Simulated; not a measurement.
Program: an electronic-structure code.

input.yaml

```yaml
crystal:
  periodic: [false, false, false]
  atoms:
    - { symbol: C, position_ang: [-0.28221, 0.542073, -1.138474] }
    - { symbol: C, position_ang: [-0.162919, -0.146091, 0.052314] }
    - { symbol: C, position_ang: [1.124061, -0.465025, 0.436664] }
    - { symbol: S, position_ang: [-1.598136, -0.725442, 0.963337] }
    - { symbol: H, position_ang: [0.592405, 0.857171, -1.697772] }
    - { symbol: H, position_ang: [-1.254402, 0.782404, -1.554809] }
    - { symbol: H, position_ang: [1.315945, -1.057792, 1.324406] }
    - { symbol: H, position_ang: [1.982418, -0.137553, -0.140422] }
    - { symbol: H, position_ang: [-1.717162, 0.350246, 1.754745] }
total_charge: 1
basis:
  gaussian: { orbitals: cc-pVDZ }
hamiltonian:
  xc: hf
neb:
  order_check: false
  images: 9
  f_tol: 0.05
  max_iterations: 8
  spring: 0.5
  final_atoms:
    - { symbol: H, position_ang: [-1.98036508, -0.9042821, 1.1902621] }
    - { symbol: H, position_ang: [1.90813334, -0.48337753, -0.29744467] }
    - { symbol: H, position_ang: [1.3802156, -0.76078033, 1.45777996] }
    - { symbol: H, position_ang: [-1.19039393, 1.0806653, -1.42294189] }
    - { symbol: H, position_ang: [0.52020648, 0.51011257, -1.85272958] }
    - { symbol: S, position_ang: [-1.38848821, 0.27710198, 1.41599973] }
    - { symbol: C, position_ang: [1.13407143, -0.41455816, 0.45969356] }
    - { symbol: C, position_ang: [-0.11150312, 0.10294462, 0.16518606] }
    - { symbol: C, position_ang: [-0.2718765, 0.59216464, -1.11581628] }
  initial_path: idpp
```

Command:

```bash
$ dft run input.yaml --threads 1 --pin off --max-ram 2048MiB --backend cpu --events-out ev --progress --plain --runs-dir out
```

Q: What does the program answer?

A: The input was rejected before any iteration.

```
Error: 8 input errors — fix all and re-run
  1. invalid value for `neb.final_atoms`: atom 0 is H but atom 0 of crystal.atoms is C — the final endpoint must list the same atoms in the same order
  2. invalid value for `neb.final_atoms`: atom 1 is H but atom 1 of crystal.atoms is C — the final endpoint must list the same atoms in the same order
  3. invalid value for `neb.final_atoms`: atom 2 is H but atom 2 of crystal.atoms is C — the final endpoint must list the same atoms in the same order
  4. invalid value for `neb.final_atoms`: atom 3 is H but atom 3 of crystal.atoms is S — the final endpoint must list the same atoms in the same order
  5. invalid value for `neb.final_atoms`: atom 5 is S but atom 5 of crystal.atoms is H — the final endpoint must list the same atoms in the same order
  6. invalid value for `neb.final_atoms`: atom 6 is C but atom 6 of crystal.atoms is H — the final endpoint must list the same atoms in the same order
  7. invalid value for `neb.final_atoms`: atom 7 is C but atom 7 of crystal.atoms is H — the final endpoint must list the same atoms in the same order
  8. invalid value for `neb.final_atoms`: atom 8 is C but atom 8 of crystal.atoms is H — the final endpoint must list the same atoms in the same order
```

Timing: the run behind this (9 atoms in its input) lasted 0.05 s of wall time on one thread of AMD EPYC 7R43 (Zen 3). The host was shared with other jobs. The program was a development build.
